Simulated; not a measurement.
Reading a saddle point

A first-order saddle point of CH$_{6}$N, doublet, PBE0-D4/def2-TZVP, with one imaginary mode of 1636i cm⁻¹:

```xyz
8
angstrom
H -0.2067 -0.2790 -0.1103
N -0.9697 -0.3530 -1.1244
C 0.6241 0.0208 0.8585
H -1.5364 0.4870 -0.9873
H -0.3150 -0.0906 -1.8650
H -0.0181 0.1708 1.7231
H 1.1753 0.9119 0.5716
H 1.2465 -0.8677 0.9338
```

Computed with an electronic-structure code (basis: def2-TZVPP and def2-QZVPP); correlated methods freeze the cores; orbitals are unrestricted. Extrapolation: Hartree–Fock as exp(−7.88 √X), correlation as X^−2.97.

(1) Which contacts change along the imaginary mode, and what lies on either side? (A judgement: the text doesn't fix the answer.)

(2) Which side is lower, and how far does the saddle lie above each? (An estimate is asked for; the value comes from the calculation.)

T1 diagnostic: at most 0.016. ⟨S²⟩ of the unrestricted Hartree–Fock references: 0.76 to 0.79 (a pure state has 0.75).

Results:

(1) The calculation gives: The step is CH₃ + NH₃ → CH₄ + NH₂, with the molecules in contact on both sides. Shortening one way: H1–C3; lengthening the same way: H1–N2.
```json
{"pair": "H1–C3", "one side (Å)": "2.56", "saddle (Å)": "1.31", "other side (Å)": "1.09"}
{"pair": "H1–N2", "one side (Å)": "1.01", "saddle (Å)": "1.27", "other side (Å)": "2.56"}
```

(2) Computed: The side with H1–N2 short is lower by 14.0 kJ/mol; the saddle lies 74.7 kJ/mol above it and 60.7 kJ/mol above the other (CCSD(T) at an estimated basis limit (MP2 extrapolated from triple and quadruple zeta, plus CCSD(T) − MP2 in triple zeta); electronic energies).

For scale, one of the runs: CCSD(T)/def2-TZVPP, 146 basis functions, launched by `dft run in.yaml --threads 2 --pin off --events-out ev --progress --plain --max-ram 4352MiB`. Hardware: 2 CPU threads of an Arm Neoverse V2, shared host. Wall time 31 s; peak host memory 2.1 GiB.
